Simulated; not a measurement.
in.yaml

```yaml
crystal:
  periodic: [false, false, false]
  atoms:
    - {symbol: Al, position_ang: [0.000000, 0.000000, 2.278697]}
    - {symbol: Mg, position_ang: [0.000000, 0.000000, -2.613920]}
    - {symbol: H, position_ang: [0.000000, 2.386379, 3.854475]}
    - {symbol: H, position_ang: [0.000000, -2.386379, 3.854475]}
    - {symbol: H, position_ang: [0.000000, 0.000000, -5.676512]}
basis:
  gaussian: {orbitals: cc-pVDZ}
magnetization: {spin_polarized: false}
hamiltonian: {pseudopotentials: {relativity: none}}
correlation: {method: mp2, electrons: outside_noble_gas}
```

```sh
$ dft run in.yaml --threads 1 --pin off --events-out ev --progress --plain --max-ram 2393MiB
```

The program prints:

```
472 factors; integrals over basis functions are off by at most 6.9e-4 eV
mean field evaluation 1: about -12047.1086 eV, gradient 1.4e1 eV
mean field evaluation 2: about -12047.1100 eV, gradient 1.4e1 eV
mean field evaluation 4: about -12049.5416 eV, gradient 5.7e0 eV
mean field evaluation 8: about -12050.1627 eV, gradient 5.0e-2 eV
mean field evaluation 16: about -12037.7820 eV, gradient 1.3e1 eV
mean field evaluation 32: about -12049.0818 eV, gradient 2.0e-3 eV
mean field evaluation 64: about -12049.9234 eV, gradient 2.7e0 eV
mean field -12050.16168030 eV, -442.8352738580 hartree, gradient 2.5e-6 eV, S^2 0.000000; 6 other end points of the search recorded, 0 dependent functions left out; unrestricted orbitals would lower it
unrestricted determinant -12054.43703353 eV, -442.9923901913 hartree, S^2 1.8622
10 core orbitals not correlated: weight in the atoms' cores, before any rotation towards them, 1.000 or more for the frozen orbitals, at most 0.000 for the correlated occupied ones
reference -12050.16168030 eV, -442.8352738580 hartree; 4, 4 occupied and 37, 37 virtual orbitals, 472 factors
second order -4.18815588 eV of doubles, -0.00000000 eV of singles
WARN: the method's energy lies above the unrestricted determinant's, so it is not that of the lowest state
Total energy: -12054.34983618 eV, -442.9891857478 hartree
```

Ran on 1 thread of Arm Neoverse V1, shared host: 0.96 s wall, 0.16 GiB peak host memory.
